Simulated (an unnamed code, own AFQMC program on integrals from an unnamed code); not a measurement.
Two steps: the unnamed code writes the Fock matrix and Cholesky factors of the valence space, and afqmc projects on them the lowest state that overlaps trial and start.

```yaml
crystal:
  periodic: [false, false, false]
  atoms:
    - {symbol: C, position_ang: [-0.773913, -0.804775, 1.042972]}
    - {symbol: O, position_ang: [-0.830382, 0.189094, 0.129967]}
    - {symbol: Sc, position_ang: [0.596829, 1.651289, -0.957211]}
    - {symbol: Cl, position_ang: [2.356283, 2.872214, -1.872866]}
    - {symbol: H, position_ang: [-1.741344, -0.972089, 1.550892]}
    - {symbol: H, position_ang: [0.080105, -0.720374, 1.740434]}
    - {symbol: H, position_ang: [-0.580848, -1.730399, 0.440213]}
basis:
  gaussian: {orbitals: def2-SVP}
magnetization: {spin_polarized: true, initial_magnetization: 3}
correlation: {method: ccsd_t, electrons: outside_noble_gas, hamiltonian_folder: ham}
```

```sh
$ dft run in.yaml --threads 1 --pin off --events-out ev --progress --plain --max-ram 24576MiB --backend cuda --devices 0, --max-vram 18GiB
```

afqmc runs on the folder ham with

```
--method phaseless --trial cisd --walkers 3000 --populations 20 --least-time 60 --time-step 0.005 --steps-per-block 50 --equilibration-blocks 40 --max-blocks 4000 --target-error 0.00029 --factor-cut 1e-05 --start spin_pure --seed 9205 --release-times 0.24,0.48,0.8,1.2 --release-step 0.04 --release-every 5 --taylor-order 6
```

Times are imaginary, in 1/Eh. The walk had a cap of 363 s. With eight or more populations the least sampling time is a fifth of least-time, and the error comes from their spread.

```
orbitals 76  electrons 13 10  factors 644 of 936
reference energy -1333.42691995 Eh
CCSD correlation -0.49205628 Eh in 35 cycles, weight of the determinant in the CISD state 0.8331
energy of the start -1333.918472 Eh
 block  time / (1/Eh)  mean weight  energy / Eh
     1     0.250  0.9999  -1333.905687
     2     0.500  0.9996  -1333.913070
     3     0.750  0.9996  -1333.919502
     4     1.000  0.9996  -1333.922967
     5     1.250  0.9997  -1333.926512
     7     1.750  0.9999  -1333.928393
     9     2.250  1.0000  -1333.928201
    11     2.750  0.9994  -1333.928888
    15     3.750  0.9998  -1333.932084
    19     4.750  0.9995  -1333.932236
    23     5.750  0.9997  -1333.931696
    27     6.750  1.0001  -1333.930909
    31     7.750  0.9997  -1333.929153
    35     8.750  1.0002  -1333.930554
    39     9.750  0.9991  -1333.930994
    43    10.750  1.0003  -1333.930198
    47    11.750  0.9996  -1333.932684
    51    12.750  1.0007  -1333.930750
    55    13.750  1.0002  -1333.932213
    59    14.750  1.0002  -1333.930465
    61    15.250  1.0000  -1333.933360
    63    15.750  0.9998  -1333.931365
    67    16.750  0.9996  -1333.931158
    71    17.750  0.9998  -1333.930619
    75    18.750  1.0001  -1333.931374
    79    19.750  0.9992  -1333.931817
    83    20.750  1.0003  -1333.930898
    87    21.750  1.0002  -1333.928725
    91    22.750  0.9998  -1333.930280
    95    23.750  1.0006  -1333.931977
    97    24.250  0.9999  -1333.928517
    99    24.750  1.0002  -1333.933088
error from the spread of 20 populations
released: time / (1/Eh)  energy / Eh  error  mean overlap
  0.24  -1333.931578  0.000296  0.9986
  0.48  -1333.931859  0.000233  0.9942
  0.80  -1333.931266  0.000345  1.0079
  1.20  -1333.931915  0.000517  1.0098
energy -1333.931134 +/- 0.000287 Eh
(rows thinned)
```

(1) Estimate how long the walk took on 1 × NVIDIA H100 80GB HBM3 with 2 threads of AMD EPYC 7R13 Processor (Zen 3), on a shared host (the card was shared).

The run passed its tests (sampling time, drift between the halves within three errors, error under three times the target), which doesn't prove that it has relaxed.

Against this walk (error 7.8 meV) on the same determinant: CCSD(T) 29.6 meV higher. The error is statistical and leaves out the bias of the constraint. Released to 1.20 1/Eh the energy moves by -21 ± 16 meV (both errors), within twice the noise.

Cautions: constraint bias not in the error; no relativity below Rb; outer-core shells of the metal frozen; higher spins were not checked.

## Answers

(1) 3.7 min of wall time.
